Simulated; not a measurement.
Consider a test of scalar relativity of H₃SSi, SMILES [SiH3][S] (the Python package of the program (0.2.0)).

`run_x2c.py`
```python
"""Scalar relativity in H3SSi."""

import dft as az
from ase import Atoms
import numpy as np

FUNCTIONAL = "hf"


def main() -> None:
    atoms = Atoms(["Si", "S", "H", "H", "H"], positions=[
        [-0.0867, -0.0281, -0.0081],
        [1.9366, -0.3612, 0.2477],
        [-0.9333, -0.6644, 1.0401],
        [-0.4868, -0.4926, -1.3477],
        [-0.38, 1.4726, 0.0266],
    ])
    h3ssi = az.Crystal.molecule_from_ase(atoms)

    base = (
        h3ssi.calculation()
        .functional(FUNCTIONAL)
        .spin("collinear", total=1)
        .forces()
    )
    # a set contracted for a scalar-relativistic Hamiltonian goes with the relativistic run
    sets = {"none": "cc-pVTZ", "scalar": "cc-pVTZ-DK"}
    found = {kind: base.basis(gaussian=basis).pseudopotentials(relativity=kind).run().report for kind, basis in sets.items()}
    for kind, each in found.items():
        dipole = 4.803205 * np.linalg.norm(each["charge_distribution"]["dipole_moment_e_ang"])
        print(f"{kind:7s} E = {each['free_energy_ev']:.4f} eV  dipole {dipole:.3f} D  largest force component {np.abs(each['forces_ev_ang']).max():.4f} eV/A")
    print(f"relativity lowers the total energy by {found['none']['free_energy_ev'] - found['scalar']['free_energy_ev']:.3f} eV")


if __name__ == "__main__":
    main()
```

What does scalar relativity change in the total energy and in the dipole?

The total moves by -45.8 eV, nearly all in the cores, and the dipole from 0.69 to 0.68 D.

The output:

```console
$ python run_x2c.py
none    E = -18727.8567 eV  dipole 0.688 D  largest force component 2.0700 eV/A
scalar  E = -18773.6361 eV  dipole 0.678 D  largest force component 2.0670 eV/A
relativity lowers the total energy by 45.779 eV
```

Reading the output:
- Total energies depend on the basis set; only differences at equal settings carry meaning.
- The geometry is a force-field or estimated start, not a minimum of this method. The basis set changes with the Hamiltonian (a set recontracted for scalar relativity), and most of the change in the total lies in the cores.
- The run takes the species as open-shell (spin multiplicity 2), which needn't be its ground state.
- Run time: 17 s on 1 thread of Arm Neoverse V2, with other jobs on the host, peak memory 0.34 GiB.
